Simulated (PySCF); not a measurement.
Gas-phase reaction: 3 ethylsilane + CH₃COOH → SiH₄ + 4 C₂H₆ + Si₂O₂

Energies from PySCF, thermal terms from the rigid-rotor harmonic-oscillator model, ideal gas at 1 bar. † marks an energy on the PBE0/def2-TZVP geometry and frequencies; other levels use their own. CCSD(T) freezes the core. 6-31G* has spherical d functions here. All species are closed-shell singlets. B3LYP is the form with VWN-RPA correlation. Si₂O₂: computed as isolated molecules; such fragments, hydroxides, amides, oligomers or adducts are transient or little studied in the gas. CCSD(T) isn't extrapolated to the basis-set limit.

| level | ΔH°(298 K), kJ |
|---|---|
| B3LYP/6-31G* | -182 |
| B3LYP/def2-TZVP† | -197 |
| BLYP/def2-TZVP† | -213 |
| CCSD(T)/def2-SVP† | -121 |
| CCSD(T)/def2-TZVPP† | ? |
| HF/6-31G* | ? |
| PBE0/def2-SVP† | -73 |
| r2SCAN/def2-TZVP† | ? |
| LDA/def2-TZVP† | -103 |
| ωB97M-V/def2-TZVP† | ? |

### Question
Some entries are withheld; supply them.

### Answer

- CCSD(T)/def2-TZVPP†, ΔH°(298 K), kJ: -178
- HF/6-31G*, ΔH°(298 K), kJ: -170
- r2SCAN/def2-TZVP†, ΔH°(298 K), kJ: -137
- ωB97M-V/def2-TZVP†, ΔH°(298 K), kJ: -184
